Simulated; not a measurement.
`NC1CC1` + `C#N` → `N#CC1CC1` + NH₃ at 298.15 K and 1 bar (formal exchange of groups at a C–N bond).

Program: an electronic-structure code. Geometries: PBE0-D4/def2-TZVP. ΔE: electronic, gas phase. CCSD(T)/CBS adds triple-zeta CCSD(T) − MP2 to the extrapolated MP2 energy (def2 sets, frozen cores). This one scheme is used for every species. One conformer a species, not always the lowest.

```tsv
species	CCSD(T)/CBS energy (Eh)	H − E (kJ/mol)	S (J/(mol·K))
`NC1CC1`	-173.03488	274.4	278.8
`C#N`	-93.32098	52.4	201.2
`N#CC1CC1`	-209.87179	227.3	292.0
NH₃	-56.50880	100.5	192.4
```

H − E and S are ideal-gas, rigid-rotor, harmonic terms from PBE0-D4/def2-TZVP, for one conformer and one mirror image of each species. 1 Eh = 2625.50 kJ/mol, R = 8.31446 J/(mol·K).

By hand: ΔE, ΔH, ΔS and ΔG.

ΔE = (-209.87179) + (-56.50880) − (-173.03488) − (-93.32098) = -0.02473 Eh = -64.9 kJ/mol. Δ(H − E) = 227.3 + 100.5 − 274.4 − 52.4 = 1.0, so ΔH = -63.9 kJ/mol. ΔS = 292.0 + 192.4 − 278.8 − 201.2 = 4.4 J/(mol·K). ΔG = -63.9 − 298.15 × (4.4)/1000 = -65.2 kJ/mol.

By hand: the equilibrium constant, and the temperature at which ΔG would vanish if ΔH and ΔS stayed fixed.

log₁₀ K = −ΔG/(RT ln 10) = 11.4. ΔH and −TΔS have one sign here, so there is no such temperature.

The number of gas molecules stays the same, so ΔS is small and ΔH decides. A doubt of 5 kJ/mol in ΔE shifts log₁₀ K by 0.9 here. Other conformers and mirror images would add mixing entropy, several J/(mol·K) or more a flexible species. These are equilibria of isolated gas molecules and say nothing of rates. Largest T1 diagnostic: 0.014 (customary marks: 0.02 for closed shells, 0.045 for open ones).

ΔS is within the doubt of such terms, so its sign, and with it that verdict, could turn.

Wall-clock times of runs on species here (3 to 11 atoms): PBE0-D4/def2-TZVP relaxation (4 runs), 1.3 to 11 s each; PBE0-D4/def2-TZVP vibrational analysis (4 runs), 3.6 to 76 s each. They ran on 2 to 4 threads of AMD EPYC 7R13 or Arm Neoverse V2 (where recorded). Some hosts were shared with other jobs. The program was a development build.
